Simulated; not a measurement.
Ideal-gas functions of CHCl₂F (`FC(Cl)Cl`) at 600 K and 1 bar, from a frequency run at PBE0-D4/def2-TZVP.

Molar mass 102.92 g/mol, point group Cs (symmetry number 1), electronic degeneracy 1, moments of inertia 72.17, 155.044, 217.176 u Å². Harmonic wavenumbers (cm⁻¹, unscaled): 276, 370, 464, 747, 811, 1121, 1256, 1335, 3153.

Use S(trans) = R[1.5 ln M + 2.5 ln T − 1.1517]; rotational temperatures θ = 24.2544 K / I; S(rot) = R[ln(√π/σ · √(T³/θAθBθC)) + 1.5]; for each mode x = 1.438777 ν̃/T, S = R[x/(eˣ − 1) − ln(1 − e⁻ˣ)] and H = RT x/(eˣ − 1); 1 cm⁻¹ = 0.0119627 kJ/mol; R = 8.31446 J/(mol·K).

Question: By hand: the entropy, in J/(mol·K).

Answer: Translation 181.2. Rotation: θ = 0.3361, 0.1564, 0.1117 K, giving 118.4. Vibration, mode by mode: 11.90, 9.58, 7.84, 4.50, 3.98, 2.22, 1.72, 1.48, 0.04, in all 43.2. Electronic 0.0. Sum 342.8 J/(mol·K).

Question: By hand: H − E and G − E in kJ/mol, counted from the electronic energy.

Answer: Zero-point energy ½ × 9533 × 0.0119627 = 57.0; thermal vibration 15.2; translation, rotation and pV give 4 RT = 20.0. H − E = 92.2 kJ/mol, and G − E = 92.2 − 600 × 342.8/1000 = -113.5 kJ/mol.

Vibration gives 13 % of the entropy.

Wall times of runs on this molecule (5 atoms): PBE0-D4/def2-TZVP relaxation, 19 s; PBE0-D4/def2-TZVP vibrational analysis, 36 s. They ran on 2 threads (processor not recorded). The program was a development build.
